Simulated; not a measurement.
in.yaml

```yaml
crystal:
  periodic: [false, false, false]
  atoms:
    - {symbol: Cu, position_ang: [0.000000, 0.000000, 1.648800]}
    - {symbol: N, position_ang: [0.000000, 0.000000, -0.279900]}
    - {symbol: N, position_ang: [0.000000, 0.000000, -1.368900]}
basis:
  gaussian: {orbitals: STO-3G}
total_charge: 1
correlation: {active_space: {window: {electrons: 14, orbitals: 8}, fixed_orbitals: true}}
multiplicity: 3
```

```sh
$ dft run in.yaml --threads 1 --pin off --events-out ev --progress --plain --max-ram 2393MiB
```

Task: One thing in this input was set wrong on purpose, beside settings that are merely unusual. What is the gravest fault, and what does the program do?

Result: Unknown input key. How the run ends: refused.
```
Error: YAML parse error: error: line 11 column 1: unknown field `multiplicity`, expected one of crystal, accuracy, basis, kpoints, hamiltonian, magnetization, projection, total_charge, correlation, batch, efield, external_charges, scf, relax, neb, saddle, md, ramp, phonons, dielectric, real_time, elastic, magnetic_configurations, gw, evaluate, workflow, output, checkpoint, execution
  --> <input>:11:1
   |
 9 | total_charge: 1
10 | correlation: {active_space: {window: {electrons: 14, orbitals: 8}…
11 | multiplicity: 3
   | ^ unknown field `multiplicity`, expected one of crystal, accuracy, basis, kpoints, hamiltonian, magnetization, projection, total_charge, correlation, batch, efield, external_charges, scf, relax, neb, saddle, md, ramp, phonons, dielectric, real_time, elastic, magnetic_configurations, gw, evaluate, workflow, output, checkpoint, execution
```

Time and hardware: the calculation behind this (3 atoms in its input) lasted 0.03 s of wall time on one thread of Arm Neoverse V1. The host was shared, so the time is rough. The program was a development build.
